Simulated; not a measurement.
hcp Co was calculated with r²SCAN+rVV10 (plane waves, PAW).

Run with plane-wave cutoff 560 eV, 24×24×14 k mesh (along the axes of the cell as run), Fermi–Dirac smearing 0.05 eV, spin-polarised with parallel moments, scalar-relativistic PAW data made under PBE.

Response to compression and expansion (c/a changes little, rising slightly with volume):

Shape and atoms are relaxed at each volume.

```
V (Å³/atom)  P (GPa)  moment (μB per cell of 2 atoms)
-----------  -------  -------------------------------
10.111         10.09                             3.40
10.322          4.78                             3.46
10.533         -0.01                             3.51
10.743         -4.41                             3.54
10.954         -8.41                             3.57
```

Note: the bulk modulus comes from volumes at which shape and atoms were relaxed.
